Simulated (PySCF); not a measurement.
Compound: 1,1,1,2-tetrachloroethane, C2H2Cl4.
Numbering: `[Cl:1][CH2:2][C:3]([Cl:4])([Cl:5])[Cl:6]` (hydrogens: H7, H8 on C2)

Level of theory: core-valence-separated Tamm–Dancoff BHandHLYP/aug-pcX-1 (pcseg-1 on H, def2-SVPD on Cl) in PySCF, non-relativistic, gas phase, PBE0-D3(BJ)/def2-SVP geometry. Absolute energies from this functional tend to lie a few eV below measured edges; no shift was applied.

Problem. Give energies, oscillator strengths and core holes at the C K edge.

Solution. 
```csv
E (eV),f,core hole on,main final orbital
285.53,0.0630,C2,LUMO+1 (46 %)
287.44,0.0220,C2,LUMO (52 %)
287.46,0.0858,C3,LUMO+1 (51 %)
287.76,0.0828,C3,LUMO+3 (71 %)
287.96,0.0365,C3,LUMO (79 %)
287.98,0.0249,C2,LUMO+3 (63 %)
288.15,0.0020,C2,LUMO+2 (47 %)
288.72,0.0122,C2,LUMO+4 (35 %)
289.06,0.0170,C2,LUMO+5 (35 %)
289.46,0.0165,C2,spread
290.15,0.0031,C2,LUMO+7 (39 %)
```

The first line with a tenth or more of the strongest one's intensity is at 285.53 eV (f = 0.063), with the hole on C2 (sp3 C–Cl carbon). The strongest listed is at 287.46 eV (f = 0.086; C3).

Roots within 0.03 eV whose holes lie on the same, on equivalent or on shared atoms are summed into one line, and the highest roots are left out, as the search may have cut off their partners. Final orbitals are the ground state's empty Kohn–Sham orbitals.

Problem. What are the wavelength and the wavenumber of the 288.72 eV line?

Solution. λ = 12398.42 eV Å/288.72 eV = 42.943 Å; 2.3287 × 10⁶ cm⁻¹.

The list ends where the root search ended, not at a threshold.

Time: 9.1 s of wall time; peak memory 0.67 GiB. Hardware: one thread of an Intel Xeon Platinum 8488C, on a shared host.

The values belong to the conformer `[Cl:1][CH2:2][C:3]([Cl:4])([Cl:5])[Cl:6]`: Cl1–C2–C3–Cl4 -61°.
